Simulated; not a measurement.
in.yaml

```yaml
crystal:
  periodic: [false, false, false]
  atoms:
    - {symbol: C, position_ang: [0.000000, -0.019116, 0.477181]}
    - {symbol: Na, position_ang: [0.000000, -0.722734, -1.774624]}
    - {symbol: H, position_ang: [0.000000, 0.741849, 1.297443]}
basis:
  gaussian: {orbitals: 6-31G}
correlation: {method: fci, electrons: outside_noble_gas}
accuracy: high
```

```sh
$ dft run in.yaml --threads 1 --pin off --events-out ev --progress --plain --max-ram 2393MiB
```

Log:

```
507 factors; integrals over basis functions are off by at most 4.1e-9 eV
mean field evaluation 1: about -5443.7765 eV, gradient 1.3e1 eV
mean field evaluation 2: about -5443.7837 eV, gradient 1.3e1 eV
mean field evaluation 4: about -5444.4476 eV, gradient 9.2e-1 eV
mean field evaluation 8: about -5444.4556 eV, gradient 2.9e-3 eV
mean field evaluation 16: about -5444.2992 eV, gradient 1.8e-2 eV
mean field evaluation 32: about -5444.4555 eV, gradient 9.6e-3 eV
mean field -5444.45555258 eV, -200.0800511728 hartree, gradient 1.7e-8 eV, S^2 0.000000; 6 other end points of the search recorded, 0 dependent functions left out; unrestricted orbitals would lower it
mean field evaluation 64: about -5445.6764 eV, gradient 5.2e-3 eV
determinant -5444.45555258 eV, -200.0800511728 hartree, with singles and doubles -5446.96966881 eV, -200.1724432400 hartree
determinant -5444.29866674 eV, -200.0742857246 hartree, with singles and doubles -5446.77871225 eV, -200.1654257158 hartree
determinant -5444.45555258 eV, -200.0800511728 hartree, with singles and doubles -5447.00440327 eV, -200.1737197081 hartree
determinant -5444.29866674 eV, -200.0742857246 hartree, with singles and doubles -5446.82192560 eV, -200.1670137772 hartree
unrestricted determinant -5445.67638569 eV, -200.1249159621 hartree, S^2 1.0005
6 core orbitals not correlated: weight in the atoms' cores, before any rotation towards them, 1.000 or more for the frozen orbitals, at most 0.000 for the correlated occupied ones
reference -5444.45555258 eV, -200.0800511728 hartree; 3, 3 occupied and 15, 15 virtual orbitals, 507 factors
state -5447.20191419 eV, -200.1809781005 hartree
Total energy: -5447.20191419 eV, -200.1809781005 hartree
```

Natural occupations: 1.9707 1.9480 1.4057 0.5226 0.0726 0.0281 0.0215 0.0164 0.0050 0.0041 0.0017 0.0013 0.0012 0.0005 0.0005 0.0002 0.0000 0.0000.

Ran on 1 thread of Arm Neoverse N1, shared host: 6 s wall, 0.19 GiB peak host memory.
